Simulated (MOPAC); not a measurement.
**SiH2SCl (SMILES S[SiH]Cl): PM7-HH**

What is the vertical ionisation energy of SiH2SCl at PM7-HH? 

The calculation is run with MOPAC 23.2.5.

11 further runs of the same task are left out: 11 set aside as unsound or not needed.

## (1) The structure to begin with

SiH2SCl has 5 atoms, charge 0, and is taken as a doublet. SMILES: `S[SiH]Cl`. Geometry: optimised at PM7-HH. This is one conformer, not always the lowest.

Bond lengths: S1–Si2 2.045 Å, Si2–Cl3 1.982 Å, S1–H4 1.357 Å, Si2–H5 1.444 Å. Angles: S1–Si2–Cl3 118.3°, S1–Si2–H5 122.5°, Cl3–Si2–H5 119.2°, Si2–S1–H4 103.4°.

## (2) The harmonic vibrations at PM7-HH

Contents of input.mop:

```
PM7-HH THERMO UHF DOUBLET FORCE THREADS=1 AUX(PRECISION=6)
job ClH2SSi

S     -1.491108 +1     0.102114 +1    -0.247084 +1
Si     0.539346 +1     0.124005 +1    -0.008361 +1
Cl     1.410755 +1     1.838023 +1     0.471365 +1
H     -1.755662 +1    -1.190919 +1    -0.564124 +1
H      1.352359 +1    -1.057702 +1    -0.176138 +1
```

The run is started by

```
$ mopac input.mop
```

input.out:

```text
MOPAC v23.2.5
PM7-HH CALCULATION RESULTS
[...]
           Empirical Formula: H2 S Si Cl  =     5 atoms
      MOLECULAR POINT GROUP   :   Cs
[...]
 DIPOLE           X         Y         Z       TOTAL
 POINT-CHG.    -0.519    -2.823    -0.000     2.871
 HYBRID        -0.198     0.441    -0.000     0.484
 SUM           -0.718    -2.382    -0.000     2.488
          GRADIENT NORM =   0.03302
[...]
          ZERO POINT ENERGY      11.518 KCAL/MOL
[...]
 FREQUENCY           130.14         S 1 -- H 4         +89.8% ( 97.3%)      0.0%
[...]
 FREQUENCY           159.13         S 1 -- Si2         +49.4% (230.2%)      0.4%
[...]
 FREQUENCY           681.51         Si2 -- H 5         +85.2% ( 94.2%)      0.4%
[...]
 FREQUENCY           739.91         S 1 -- H 4         +77.5% ( 88.7%)      1.8%
[...]
 FREQUENCY          2349.50         Si2 -- H 5         +99.7% (100.0%)    100.0%
[...]
 FREQUENCY          2474.24         S 1 -- H 4         +99.9% (100.0%)    100.0%
[...]
   TEMP. (K)   PARTITION FUNCTION   H.O.F.    ENTHALPY  HEAT CAPACITY ENTROPY
                                   KCAL/MOL   CAL/MOLE    CAL/K/MOL  CAL/K/MOL
 298.00  VIB.     0.5816D+01                  1386.4674     9.1430     8.1513
         ROT.     0.8656D+05                   888.2803     2.9808    25.5725
         INT.     0.5034D+06                  2274.7477    12.1238    33.7238
         TRA.     0.9324D+27                  1480.4672     4.9680    39.6438
         TOT.                      -35.071    3755.2149    17.0918    73.3676
 200.00  VIB.     0.2704D+01                   609.3200     6.5330     5.0237
         ROT.     0.4759D+05                   596.1613     2.9808    24.3838
[...]
           FORCE CONSTANT IN CARTESIAN COORDINATES (Millidynes/A)
    ATOM   CHEMICAL       X               Y               Z
   NUMBER   SYMBOL  FORCE CONSTANT  FORCE CONSTANT  FORCE CONSTANT
      1       S        3.053934        3.641446        0.046308
      2      Si        4.370198        4.970952        0.406802
      3      Cl        0.935134        2.715580        0.037894
      4       H        0.507859        3.316836        0.009603
      5       H        1.107665        2.335034        0.072664
[...]
 * JOB ENDED NORMALLY *
[...]
```

Wall time 0.36 s (1 thread of Arm Neoverse N1, shared host).

## (3) The singlet cation: a single-point energy at PM7-HH

Contents of job.mop:

```
PM7-HH CHARGE=1 1SCF DISP AUX(PRECISION=6) T=10M THREADS=1
ClH2SSi

S     -1.491108 +1     0.102114 +1    -0.247084 +1
Si     0.539346 +1     0.124005 +1    -0.008361 +1
Cl     1.410755 +1     1.838023 +1     0.471365 +1
H     -1.755662 +1    -1.190919 +1    -0.564124 +1
H      1.352359 +1    -1.057702 +1    -0.176138 +1
```

The run is started by

```
$ mopac job.mop
```

job.out:

```text
MOPAC v23.2.5
PM7-HH CALCULATION RESULTS
[...]
           Empirical Formula: H2 S Si Cl  =     5 atoms
      MOLECULAR POINT GROUP   :   Cs
[...]
     SCF FIELD WAS ACHIEVED
[...]
                              SUM =        165.87862 KCAL/MOL = FINAL HEAT OF FORMATION
          TOTAL ENERGY            =       -564.68873 EV
          ELECTRONIC ENERGY       =      -1214.83035 EV
          CORE-CORE REPULSION     =        650.14162 EV
          COSMO AREA              =        116.06 SQUARE ANGSTROMS
          COSMO VOLUME            =        105.99 CUBIC ANGSTROMS
          IONIZATION POTENTIAL    =         15.546130 EV
          HOMO LUMO ENERGIES (EV) =        -15.546 -8.109
          NO. OF FILLED LEVELS    =          9
          MOLECULAR WEIGHT        =         97.6143         POINT GROUP:  Cs
[...]
                             CARTESIAN COORDINATES
   1    S       -1.491108000     0.102114000    -0.247084000
   2   Si        0.539346000     0.124005000    -0.008361000
   3   Cl        1.410755000     1.838023000     0.471365000
   4    H       -1.755662000    -1.190919000    -0.564124000
   5    H        1.352359000    -1.057702000    -0.176138000
           Empirical Formula: H2 S Si Cl  =     5 atoms
      MOLECULAR POINT GROUP   :   Cs
[...]
              NET ATOMIC CHARGES AND DIPOLE CONTRIBUTIONS
  ATOM NO.   TYPE          CHARGE      No. of ELECS.   s-Pop       p-Pop       d-Pop
    1          S           0.232484        5.7675     1.84496     3.78660     0.13596
    2         Si           0.354635        3.6454     0.93484     2.55022     0.16031
    3         Cl           0.094135        6.9059     1.98107     4.92265     0.00215
    4          H           0.191477        0.8085     0.80852
    5          H           0.127269        0.8727     0.87273
 DIPOLE           X         Y         Z       TOTAL
 POINT-CHG.    -1.731    -4.013    -1.088     4.504
 HYBRID        -0.167     0.013    -0.016     0.168
 SUM           -1.898    -4.000    -1.104     4.563
[...]
 * JOB ENDED NORMALLY *
[...]
```

Run time: 0.04 s. Hardware: 1 thread of Arm Neoverse N1, shared host.

## (4) What came out

Level: PM7-HH.

```
                                          quantity           value
                  run 2, PM7-HH: heat of formation  -35.1 kcal/mol
         run 2, PM7-HH: lowest harmonic wavenumber        130 cm⁻¹
        run 2, PM7-HH: highest harmonic wavenumber       2474 cm⁻¹
                  run 2, PM7-HH: zero-point energy     48.2 kJ/mol
                      singlet cation: total energy    -20.75193 Eh
                       singlet cation: HOMO energy       -15.55 eV
                       singlet cation: LUMO energy        -8.11 eV
                     singlet cation: HOMO–LUMO gap         7.44 eV
                 singlet cation: dispersion energy    -0.66 kJ/mol
                 singlet cation: heat of formation  165.9 kcal/mol
vertical ionisation energy (to the singlet cation)        8.714 eV
```

The vertical ionisation energy comes to 8.71 eV (201 kcal/mol). Only the singlet of the ionised species was computed; a triplet could lie lower. All 9 modes (run 2, PM7-HH) are real, so the shape is a minimum at this level.
